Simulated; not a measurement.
Program: an electronic-structure code.

input.yaml

```yaml
crystal:
  periodic: [false, false, false]
  atoms:
    - { symbol: B, position_ang: [-0.627188, 0.877974, -0.652493] }
    - { symbol: "N", position_ang: [-0.025222, 0.159493, 0.391457] }
    - { symbol: C, position_ang: [0.468427, -1.206067, 0.549176] }
    - { symbol: H, position_ang: [-0.686409, 0.415044, -1.768807] }
    - { symbol: H, position_ang: [-1.132459, 1.95688, -0.409028] }
    - { symbol: H, position_ang: [-0.037035, 0.633511, 1.293516] }
    - { symbol: H, position_ang: [1.461271, -1.179702, 1.048613] }
    - { symbol: H, position_ang: [0.578625, -1.657132, -0.452434] }
total_charge: -1
magnetization:
  spin_polarized: true
basis:
  gaussian: { orbitals: "6-31G" }
hamiltonian:
  xc: b3lyp
  dispersion: d4
md:
  timestep: 0.5
  n_steps: 25
  ensemble: nve
  temperature: 300.0
  initial_velocities: maxwell_boltzmann
  seed: 37046
  friction: 0.01
```

Launched with:

```bash
$ dft run input.yaml --threads 1 --pin off --max-ram 2048MiB --backend cpu --events-out ev --progress --plain --runs-dir out
```

Problem. Does this input run?

Solution. The program refused the input.

```
Error: invalid value for `md.friction`: only applies to ensemble: nvt_langevin or npt_langevin — drop it or switch ensemble
```

Cost: the B3LYP-D4/6-31G dynamics run behind this (8 atoms in its input) lasted 0.04 s of wall time on one thread of Intel Xeon at 2.7 GHz. The host was shared, and the program was a development build.
